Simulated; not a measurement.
Computed with an electronic-structure code on PBE0-D4/def2-TZVP structures; ΔE is electronic, products minus reactants. CBS: MP2 limit from def2 TZ/QZ plus the TZ coupled-cluster correction, frozen cores. This one scheme is used for every species. Functionals use def2-TZVPP. One conformer a species, not always the lowest.

Reaction (formal exchange of groups at a C–N bond): `NC1=C(O)C1` + `CCl` → `OC1=C(CCl)C1` + NH₃

Q: Is it downhill or uphill in electronic energy at CCSD(T)/CBS, and by how much? (Best estimate.)

A: Computed: Downhill: ΔE = -36.7 kJ/mol.

Q: What do these levels give: PBE0-D4, B2PLYP, r2SCAN, PBE0, MP2/def2-QZVPP, MP2/CBS(def2)? (Best estimate.)

A: Computed: PBE0-D4 -29.1, B2PLYP -31.4, r2SCAN -30.5, PBE0 -26.3, MP2/def2-QZVPP -39.8, MP2/CBS(def2) -40.0 kJ/mol.

Largest T1 diagnostic among the species: 0.011.

In def2-TZVPP, CCSD(T) changes the Hartree–Fock value by −9.2 kJ/mol (the triples alone add −1.8 kJ/mol) and MP2 changes it by −12.5 kJ/mol. The D4 term adds −4.5 kJ/mol with B3LYP and −2.8 kJ/mol with PBE0; it sums over pairs of atoms, weighted by their polarisabilities, and B3LYP, whose exchange is more repulsive, gets the larger term.

B3LYP here is the variant with VWN-RPA as its local correlation; programs differ in this.

Wall-clock times of runs on species here (4 to 11 atoms): PBE0-D4/def2-TZVPP single point (4 runs), 0.46 to 4.2 s each; CCSD(T)/def2-TZVPP single point (4 runs), 1.6 s to 4.3 min each. They ran on 2 to 4 threads of various AMD EPYC and Arm Neoverse processors (where recorded). Some hosts were shared with other jobs. The program was a development build.
